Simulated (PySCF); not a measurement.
# AlSiH4Cl (SMILES [SiH3][AlH][Cl]) at CCSD(T)/6-31G

What is the vertical ionisation energy of AlSiH4Cl at CCSD(T)/6-31G? Input form: a Python script.

Program for the calculation: PySCF 2.14.0.

**1. Starting point**

The species is AlSiH4Cl (7 atoms), meant as a singlet with charge 0. As SMILES, `[SiH3][AlH][Cl]`. The shape is that of a PBE0-D4/def2-TZVP optimisation.

Bond lengths: Si1–Al2 2.446 Å, Al2–Cl3 2.104 Å, Si1–H4 1.490 Å, Si1–H5 1.490 Å, Si1–H6 1.489 Å, Al2–H7 1.581 Å. Angles: Si1–Al2–Cl3 116.2°, Si1–Al2–H7 127.5°, Cl3–Al2–H7 116.3°, Al2–Si1–H4 110.2°, Al2–Si1–H5 110.2°, Al2–Si1–H6 112.2°, H4–Si1–H5 107.8°, H4–Si1–H6 108.2°, H5–Si1–H6 108.1°.

**2. The energy at CCSD(T)/6-31G**

job.py

```python
from pyscf import gto, scf, cc

mol = gto.M(
    atom='''
Si  -0.861200   0.582500  -0.311200
Al   1.094800  -0.612400   0.543100
Cl   1.783400  -2.223100  -0.622900
H   -2.012700  -0.351800  -0.455300
H   -0.567600   1.154700  -1.655100
H   -1.276600   1.696100   0.586300
H    1.901100  -0.314000   1.869500
''',
    verbose=3,
    basis='6-31g',
    max_memory=1860,
)

calc0 = scf.RHF(mol)
calc0.conv_tol = 1e-10
calc0.kernel()
if not calc0.converged:
    calc0 = calc0.newton().run(calc0.mo_coeff, calc0.mo_occ)

mycc = cc.CCSD(calc0, frozen=15)
mycc.kernel()
e_t = mycc.ccsd_t()
e_tot = mycc.e_tot + e_t
print('Final energy', e_tot)
```

On the command line:

```console
$ OMP_NUM_THREADS=1 python job.py
```

The log of the run:

```text
converged SCF energy = -992.600130155204
E(CCSD) = -992.7624489621743  E_corr = -0.162318806970553
CCSD(T) correction = -0.00290064216819425
Final energy -992.7653496043425
```

Wall time 0.96 s (1 thread of Intel Xeon 6975P-C (Granite Rapids), shared host); peak memory 0.12 GiB.

**3. The doublet cation at the same level**

job.py

```python
from pyscf import gto, cc

molecule = gto.M(
    atom='''
Si    -0.861200     0.582500    -0.311200
Al     1.094800    -0.612400     0.543100
Cl     1.783400    -2.223100    -0.622900
H     -2.012700    -0.351800    -0.455300
H     -0.567600     1.154700    -1.655100
H     -1.276600     1.696100     0.586300
H      1.901100    -0.314000     1.869500
''',
    charge=1,
    spin=1,
    basis='6-31g',
    verbose=3,
    max_memory=1860,
)

hf = molecule.UHF()
hf.conv_tol = 1e-10
hf.kernel()
if not hf.converged:
    hf = hf.newton().run(hf.mo_coeff, hf.mo_occ)

mycc = cc.CCSD(hf, frozen=15)
mycc.kernel()
e_t = mycc.ccsd_t()
etot = mycc.e_tot + e_t
print('E(%s) = %.9f' % ('CCSD(T)', etot))
```

On the command line:

```console
$ OMP_NUM_THREADS=1 python job.py
```

The log of the run:

```text
converged SCF energy = -992.239287802815  <S^2> = 0.77448273  2S+1 = 2.0243347
E(UCCSD) = -992.4052501426464  E_corr = -0.165962339831022
UCCSD(T) correction = -0.00427105044970222
E(CCSD(T)) = -992.409521193
```

Wall time 2 s (1 thread of Intel Xeon 6975P-C (Granite Rapids), shared host); peak memory 0.17 GiB.

**4. What came out**

Level: CCSD(T)/6-31G, 15 core orbitals frozen.

| quantity | value |
| --- | --- |
| singlet AlSiH4Cl: total energy | -992.76535 Eh |
| singlet AlSiH4Cl: dipole moment (Hartree–Fock density) | 2.68 D |
| singlet AlSiH4Cl: HOMO energy (Hartree–Fock orbitals) | -10.53 eV |
| singlet AlSiH4Cl: LUMO energy (Hartree–Fock orbitals) | 0.48 eV |
| singlet AlSiH4Cl: HOMO–LUMO gap (Hartree–Fock orbitals) | 11.00 eV |
| singlet AlSiH4Cl: correlation energy (15 core orbitals frozen) | -165.2 mEh |
| singlet AlSiH4Cl: (T) correction | -2.90 mEh |
| singlet AlSiH4Cl: T1 diagnostic | 0.012 |
| doublet cation: total energy | -992.40952 Eh |
| doublet cation: HOMO energy (Hartree–Fock orbitals) (highest over α and β) | -17.30 eV |
| doublet cation: LUMO energy (Hartree–Fock orbitals) (lowest over α and β) | -9.09 eV |
| doublet cation: correlation energy (15 core orbitals frozen) | -170.2 mEh |
| doublet cation: (T) correction | -4.27 mEh |
| doublet cation: ⟨S²⟩ of the reference determinant | 0.774 |
| doublet cation: T1 diagnostic | 0.034 |
| vertical ionisation energy (to the doublet cation) | 9.683 eV |

What this shows: The vertical ionisation energy comes to 9.68 eV (934 kJ/mol). The triples (singlet AlSiH4Cl) make up 1.8 % of the correlation energy. Mulliken charges (doublet cation) of the mean-field density run from -0.27 on Cl3 to +0.93 on Al2; they depend strongly on the basis. The triples (doublet cation) make up 2.5 % of the correlation energy.
